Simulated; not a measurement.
A run for the program: R-B3LYP/def2-TZVPPD on CH4 (SMILES C). Files ending in .json are basis or fitting sets from the Basis Set Exchange.

Input:
```yaml
crystal:
  periodic: [false, false, false]
  atoms:
    - {symbol: C, position_ang: [0.04221449, -0.11211833, 0.06518686]}
    - {symbol: H, position_ang: [-0.06439398, -1.09325900, 0.52546081]}
    - {symbol: H, position_ang: [0.07891513, -0.21940730, -1.01807791]}
    - {symbol: H, position_ang: [-0.80741849, 0.51078816, 0.34105329]}
    - {symbol: H, position_ang: [0.96164519, 0.35402960, 0.41628357]}
basis:
  gaussian:
    orbitals: def2-TZVPPD.json
hamiltonian:
  xc: {name: B3LYP}
scf: {lower_state_search: off}
```

Q: What total energy does the run end on?

A: -40.5392 hartree.
